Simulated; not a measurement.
# Structure relaxation of ZrCd

Level of theory: DFT PBE, scalar-relativistic, plane waves, PAW. Cutoff 420 eV, Γ-centred k mesh, Gaussian smearing, no spin polarisation in the final step.

The start puts ZrCd on the CoSn structure type (P6/mmm, No. 191), with Zr in place of Co, Cd in place of Sn, at a guessed volume.

```xyz
6
Lattice="5.6814 0.0000 0.0000 -2.8407 4.9202 0.0000 0.0000 0.0000 4.5838" Properties=species:S:1:pos:R:3 pbc="T T T"
Zr    2.8407    0.0000    0.0000
Zr    1.4203    2.4601    0.0000
Zr   -1.4203    2.4601    0.0000
Cd    0.0000    0.0000    0.0000
Cd    0.0000    3.2802    2.2919
Cd    2.8407    1.6401    2.2919
```

Cell and atoms relax at zero pressure; the relaxation can't lower the symmetry of the start. After a coarse first stage the cell is made exact in the group found at 0.06 Å.

Formation energies are uncorrected and refer to the elements' standard structures at the same level.

(1) What does it relax into?

(2) What are its volume, energy, density and gap?

## Answers

(1) It keeps P6/mmm (No. 191). The result has the CoSn (Zr on Co sites) structure. Conventional cell: a = 5.978 Å, c = 5.332 Å. Around Zr lie 2 Cd at 2.99 Å, 4 Zr at 2.99 Å and 4 Cd at 3.18 Å; around Cd on Wyckoff site a (1 atom of the primitive cell) lie 6 Zr at 2.99 Å; around Cd on Wyckoff site d (2 atoms of the primitive cell) lie 6 Zr at 3.18 Å and 3 Cd at 3.45 Å.

```cif
data_structure
_symmetry_space_group_name_H-M 'P6/mmm'
_symmetry_Int_Tables_number 191
_cell_length_a 5.9776
_cell_length_b 5.9776
_cell_length_c 5.3324
_cell_angle_alpha 90.000
_cell_angle_beta 90.000
_cell_angle_gamma 120.000
_cell_volume 165.01
loop_
_atom_site_label
_atom_site_type_symbol
_atom_site_symmetry_multiplicity
_atom_site_Wyckoff_symbol
_atom_site_fract_x
_atom_site_fract_y
_atom_site_fract_z
_atom_site_occupancy
Zr1 Zr 3 f 0.50000 0.00000 0.00000 1
Cd1 Cd 1 a 0.00000 0.00000 0.00000 1
Cd2 Cd 2 d 0.33333 0.66667 0.50000 1
```

(2) The volume per atom is 27.50 Å³. The density is 6.15 g/cm³ and the energy over the elements is 0.33 eV/atom. The gap on the 6×6×8 mesh is 0 eV (a metal).

The final run used a 6×6×8 mesh on its 6-atom cell and 0.10 eV smearing. For metals, differences of a few meV/atom aren't resolved. Symmetry constrained the relaxation, so the result can be a saddle point.

Cost: 3 runs of about 3 core-minutes in all, on Arm Neoverse V2 (shared hosts).